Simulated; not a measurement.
# Interlayer binding energy of 1T (CdI2-type) SnSe2 at several levels of theory

No measured value is used here.

| level (code) | value (meV/Å²) | cell (Å³/atom) |
|---|---|---|
| LDA | 13.6 | 24.53 |
| PBE | 0.9 | 30.31 |
| PBEsol | 4.7 | 25.89 |
| rVV10 | 23.7 | 27.01 |
| r²SCAN+rVV10 | 17.0 | 26.33 |
| HSE06-D3(BJ) | 31.3 | 25.57 |
| PBE0-D4 | 22.0 | 25.15 |

LDA: LDA has no dispersion term either, though it tends to give short spacings of layers, chains or molecules. PBE, PBEsol: the cell comes from a level without a dispersion term, which matters for the spacing of layers, chains or molecules. Values are at the level's own equilibrium cell; HSE06-D3(BJ) at the PBE-D3(BJ) cell. The program's density-functional and Hartree–Fock values are scalar-relativistic unless marked +SOC, with PAW data made under PBE.

The program is a code for electronic structure.
